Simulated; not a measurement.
Input for the program: R-PBE/def2-TZVPPD on CH3F (SMILES CF) with ghost functions, monomers drawn apart or pushed together. Files ending in .json are basis or fitting sets from the Basis Set Exchange.

Input:
```yaml
crystal:
  periodic: [false, false, false]
  atoms:
    - {symbol: C, position_ang: [-0.43276187, -0.03777488, -0.15559165]}
    - {symbol: F, position_ang: [0.76524832, -0.17114150, 0.53997435]}
    - {symbol: H, position_ang: [-1.01888985, 0.75615243, 0.30778149]}
    - {symbol: H, position_ang: [-0.20666379, 0.21423053, -1.19192525]}
    - {symbol: H, position_ang: [-0.97332953, -0.98311135, -0.10453859]}
basis:
  gaussian:
    orbitals: def2-TZVPPD.json
    ghost_atoms:
      - {symbol: Ge, position_ang: [-0.09700462, -0.20801611, 4.16827178]}
      - {symbol: H, position_ang: [-0.39763060, 1.16425007, 3.54799555]}
      - {symbol: H, position_ang: [1.40625592, -0.49958480, 4.10397840]}
      - {symbol: H, position_ang: [-0.87893681, -1.29319958, 3.41339326]}
      - {symbol: H, position_ang: [-0.55401527, -0.19976717, 5.63783757]}
hamiltonian:
  xc: {name: PBE}
scf: {lower_state_search: off}
```

It printed:

```
WARN dft: RAYON_NUM_THREADS=1 ignored (pool sized by the plan → 1); use --threads N
Functional definition: PBE
these checks for a lower state are left out or cut short: stability, starts, cluster_reference, orbital_swaps, neighbouring_geometries, increment
integrals: 0.15 GiB planned
1124 factors; their error is unknown
mean field: 1.09 GiB planned
mean field evaluation 1: about -3796.2374 eV, gradient 4.2e1 eV
mean field evaluation 2: about -3793.2181 eV, gradient 5.4e1 eV
mean field evaluation 4: about -3800.0630 eV, gradient 3.5e0 eV
mean field evaluation 8: about -3800.0623 eV, gradient 4.3e-2 eV
mean field evaluation 16: about -3800.0623 eV, gradient 1.5e-6 eV
mean field -3800.06228384 eV, -139.6497131564 hartree, gradient 1.5e-6 eV, S^2 0.000000; 0 other end points of the search recorded, 0 dependent functions left out
reference -3800.06232410 eV, -139.6497146359 hartree; 9, 9 occupied and 241, 241 virtual orbitals, 1124 factors
Total energy: -3800.06232410 eV, -139.6497146359 hartree
Checks for a lower state left out: stability, starts, cluster_reference, orbital_swaps, neighbouring_geometries, increment
```

Self-consistency was reached.

Cost: about 1.6 core-seconds (a rough figure).
